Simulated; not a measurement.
Counterpoise correction, worked out

The pair of C2H2 (SMILES C#C, atoms 1–4) and CO2 (SMILES O=C=O, atoms 5–7), both closed shells, in one local arrangement (a lower one may exist), relaxed at PBE0-D4/def2-TZVP:

```xyz
7
angstrom
C -0.5422 -0.1943 -1.4101
C 0.5498 0.2968 -1.3891
H -1.5129 -0.6321 -1.4245
H 1.5206 0.7342 -1.3658
O 1.0529 0.3986 1.8863
C -0.0051 -0.0680 1.8568
O -1.0632 -0.5353 1.8465
```

Basis: def2-TZVPPD; cores frozen in the correlated methods.

CCSD(T) total energies in eV:

| system | geometry | basis functions | energy |
| --- | --- | --- | --- |
| pair | pair | all | -7225.45117 |
| C2H2 | as in the pair | all (partner as ghosts) | -2100.45178 |
| CO2 | as in the pair | all (partner as ghosts) | -5124.92313 |
| C2H2 | as in the pair | its own | -2100.44283 |
| CO2 | as in the pair | its own | -5124.91484 |
| C2H2 | free (PBE0-D4 minimum) | its own | -2100.44219 |
| CO2 | free (PBE0-D4 minimum) | its own | -5124.91565 |

(1) Work out the interaction energy with and without the counterpoise correction, the superposition error, and the binding energy from the relaxed fragments.

No T1 diagnostic of these runs exceeds 0.019.

Answers

(1) Without correction: -7225.45117 − (-2100.44283) − (-5124.91484) = -0.09350 eV.
With correction (each fragment in the whole basis): -7225.45117 − (-2100.45178) − (-5124.92313) = -0.07626 eV = -1.76 kcal/mol.
The superposition error is the difference, 0.01724 eV, 18 % of the uncorrected value: each fragment borrows its partner's functions.
Deformation from the free shapes: -0.00064 eV for C2H2 and 0.00081 eV for CO2 (a small negative value is possible, since the free shapes are minima of another method).
Binding energy from relaxed fragments: -0.07626 + (-0.00064) + 0.00081 = -0.07609 eV = -1.75 kcal/mol (electronic, without zero-point energy; negative means bound). For comparison, the corrected interaction energy by CCSD(T) at an estimated basis limit (MP2 extrapolated from triple and quadruple zeta, plus CCSD(T) − MP2 in triple zeta) is -0.089 eV; triple zeta with the correction binds less.

For scale, one of the runs: CCSD(T)/def2-TZVPPD, 225 basis functions, launched by `dft run in.yaml --threads 4 --pin off --events-out ev --progress --plain --max-ram 9574MiB`. Hardware: 4 CPU threads of an Intel Xeon Platinum 8488C, shared host. Wall time 41 s; peak host memory 3.9 GiB.
